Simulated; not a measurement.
Input file for the program: R-RI-MP2/cc-pVQZ on C2H6O (SMILES CCO), a point of a torsion scan. Files ending in .json are basis or fitting sets from the Basis Set Exchange.

Input:
```yaml
crystal:
  periodic: [false, false, false]
  atoms:
    - {symbol: C, position_ang: [-0.95996309, 0.28475917, 0.03582350]}
    - {symbol: C, position_ang: [0.40539287, -0.34701984, -0.20389582]}
    - {symbol: O, position_ang: [1.47182397, 0.47674167, 0.21068359]}
    - {symbol: H, position_ang: [-1.74323663, -0.36567560, -0.34318453]}
    - {symbol: H, position_ang: [-1.02569521, 1.24462942, -0.47195147]}
    - {symbol: H, position_ang: [-1.12511024, 0.44114106, 1.10118484]}
    - {symbol: H, position_ang: [0.45840288, -1.31478395, 0.31933266]}
    - {symbol: H, position_ang: [0.56600577, -0.52480708, -1.26988565]}
    - {symbol: H, position_ang: [1.22827864, 0.89804773, 1.04241786]}
basis:
  gaussian:
    orbitals: cc-pVQZ
    fitting: {mean_field: def2-universal-JKFIT, correlation: cc-pVQZ-RIFIT.json}
magnetization: {spin_polarized: false}
correlation: {method: mp2, electrons: outside_noble_gas}
scf: {lower_state_search: off}
```

The log:

```
WARN dft: RAYON_NUM_THREADS=2 ignored (pool sized by the plan → 2); use --threads N
Functional definition: HF
these checks for a lower state are left out or cut short: stability, starts, cluster_reference, orbital_swaps, neighbouring_geometries, increment
integrals: 0.38 GiB planned
335 factors; integrals over basis functions are off by at most 3.9e0 eV
mean field: 0.62 GiB planned
mean field evaluation 1: about -4191.9569 eV, gradient 3.5e1 eV
mean field evaluation 2: about -4194.1607 eV, gradient 1.8e1 eV
mean field evaluation 4: about -4194.7252 eV, gradient 1.0e0 eV
mean field -4194.72832517 eV, -154.1534226609 hartree, gradient 1.4e-6 eV, S^2 0.000000; 0 other end points of the search recorded, 0 dependent functions left out
3 core orbitals not correlated
726 factors; their error is unknown
reference -4194.72832517 eV, -154.1534226609 hartree; 10, 10 occupied and 332, 332 virtual orbitals, 726 factors
second order -17.50686437 eV of doubles, -0.00000000 eV of singles
Total energy: -4212.23518954 eV, -154.7967880599 hartree
Checks for a lower state left out: stability, starts, cluster_reference, orbital_swaps, neighbouring_geometries, increment
```

Self-consistency was reached.

Cost: around 2.1 core-seconds (rough).
